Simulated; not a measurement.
**Molecular dynamics of BH$_{4}$NO**

Input:

```yaml
crystal:
  periodic: [false, false, false]
  atoms:
    - { symbol: B, position_ang: [0.037585, -0.036853, -0.123879] }
    - { symbol: H, position_ang: [-0.126788, 0.536077, 0.935689] }
    - { symbol: "N", position_ang: [1.289606, 0.020092, -0.748535] }
    - { symbol: H, position_ang: [1.476274, -0.437677, -1.631397] }
    - { symbol: H, position_ang: [2.073932, 0.520861, -0.35976] }
    - { symbol: O, position_ang: [-0.972822, -0.737926, -0.724261] }
    - { symbol: H, position_ang: [-1.784787, -0.711274, -0.214356] }
basis:
  gaussian: { orbitals: def2-SVP }
hamiltonian:
  xc: pbe0
  dispersion: d4
md:
  timestep: 2.5
  n_steps: 40
  ensemble: nve
  temperature: 400.0
  initial_velocities: maxwell_boltzmann
  seed: 696441
```

Launched with:

```bash
$ dft run input.yaml --threads 1 --pin off --max-ram 2048MiB --backend cpu --events-out ev --progress --plain --runs-dir out
```

It starts from a relaxed structure.

Output, in part (step lines, the closing report, with atoms numbered from 0):

```
md step     0: t =     0.00 fs  T =   400.0 K  F+E_penalty+E_count = -4272.94061495 eV  E_kin = 0.258520 eV  conserved = -4272.68209495 eV  (21 SCF iters)
[... lines left out ...]
Total energy: -4248.60209272 eV, -156.1332471015 hartree
Atom 0 at    -1.459666     0.781885     1.091404 Å, force     0.794074     2.978691     1.116750 eV/Å
Atom 1 at     1.828849     6.993627     0.139263 Å, force     0.001972    -0.010556     0.002608 eV/Å
Atom 2 at    -2.268640     2.094560     2.665389 Å, force     1.471352    -2.767578    -3.098596 eV/Å
Atom 3 at    53.141821   -69.162490   -79.433314 Å, force    -0.000051     0.000070     0.000089 eV/Å
Atom 4 at     3.304648     1.613589     1.956957 Å, force    -0.109224    -0.029052    -0.033152 eV/Å
Atom 5 at    -0.433546     0.681887     0.219067 Å, force    -5.325962     1.132785     0.717304 eV/Å
Atom 6 at     0.305534     0.321171     0.622475 Å, force     3.167839    -1.304359     1.294999 eV/Å
Dipole moment:    -1.909377     1.623149     2.386802 e Å
```

The steps, from the saved trajectory:

```csv
time (fs),T (K),potential energy less start (eV),conserved less start (meV/atom)
0.0,400,0.000,0.00
2.5,221,0.260,20.63
5.0,169,0.240,13.02
7.5,176,0.245,14.34
10.0,220,0.520,57.63
12.5,457,0.505,77.31
15.0,762,0.787,145.86
17.5,1922,2.813,542.36
20.0,6156,5.138,1265.39
22.5,3919,5.847,1160.11
25.0,43212,15.371,6148.67
27.5,207789,14.523,21222.71
30.0,207211,15.044,21243.69
32.5,208418,13.973,21202.17
35.0,208532,14.089,21229.19
37.5,209255,13.465,21206.84
40.0,209862,13.980,21336.39
42.5,210951,15.173,21607.45
45.0,206836,17.837,21608.14
47.5,204697,19.198,21604.97
50.0,204003,19.644,21604.70
52.5,204758,19.194,21610.13
55.0,207938,17.205,21619.50
57.5,207704,16.022,21428.95
60.0,208426,16.402,21549.79
62.5,205622,18.263,21556.86
65.0,205844,18.072,21550.13
67.5,208212,16.475,21540.49
70.0,210323,14.806,21496.99
72.5,209876,17.272,21808.00
75.0,214372,18.271,22365.83
77.5,213834,17.469,22201.62
80.0,210715,19.868,22256.30
82.5,209371,20.623,22240.11
85.0,210968,19.540,22235.25
87.5,208985,21.026,22264.53
90.0,206779,22.461,22265.90
92.5,205272,23.481,22272.41
95.0,204294,24.132,22275.13
97.5,204028,24.260,22268.80
100.0,204081,24.339,22284.97
```

All steps were run. The conserved energy changed by up to 22000 meV per atom, so the integration failed: the time step of 2.5 fs is too long for the fastest motions that this run met, and the later frames carry no physical meaning.

Parted: B1–H2 1.22 → 7.09 Å, B1–N3 1.40 → 2.20 Å, N3–H4 1.01 → 122.02 Å, N3–H5 1.01 → 5.64 Å. It ends as BHO + H + H + H + N. Pairs count as bonded within 1.25 times the sum of covalent radii (0.12 Å more for H–H).

Last frame:

```xyz
7
Properties=species:S:1:pos:R:3
B -1.460 0.782 1.091
H 1.829 6.994 0.139
N -2.269 2.095 2.665
H 53.142 -69.162 -79.433
H 3.305 1.614 1.957
O -0.433 0.682 0.219
H 0.305 0.321 0.623
```

The run took 68 s on 1 thread of Arm Neoverse V2, on a shared host, peak memory 0.11 GiB.
